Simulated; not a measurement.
Spectroscopic constants of F$_{2}$, closed-shell singlet (the spin of the measured ground state).

D_e counts from the fitted minimum to each atom's lowest state at the same level, without counterpoise. The singlet is restricted.

Cores are frozen in the correlated methods. CBS: X⁻³ extrapolation of the correlation energy, Hartree–Fock from the larger set.

Programs: an electronic-structure code (Gaussian orbitals).

PBE/def2-TZVPP gives 53.18 kcal/mol for the bond energy D_e.

Question: Predict the shift from PBE, with its sign, for: r2SCAN/def2-TZVPP, B3LYP/def2-TZVPP, wB97M-V/def2-TZVPP, B2PLYP/def2-TZVPP, CCSD(T)/CBS(aug-cc-pVQZ, aug-cc-pV5Z).

Answer: r2SCAN/def2-TZVPP -14.16; B3LYP/def2-TZVPP -16.00; wB97M-V/def2-TZVPP -15.29; B2PLYP/def2-TZVPP -17.64; CCSD(T)/CBS(aug-cc-pVQZ, aug-cc-pV5Z) -14.78 kcal/mol. 0 of 5 lie above PBE; the widest gap is to B2PLYP/def2-TZVPP. Against measured D0 [from 0 K enthalpies of formation in NIST CCCBDB] plus the zero-point energy at CCSD(T)/CBS(aug-cc-pVQZ, aug-cc-pV5Z); spin–orbit terms not removed, 38.27 kcal/mol, PBE is off by 14.91 kcal/mol.

Doubts at one or more of the structures used: a restricted determinant that unrestricted orbitals would lower (CCSD(T)/CBS(aug-cc-pVQZ, aug-cc-pV5Z)).

The program is a first-principles code.
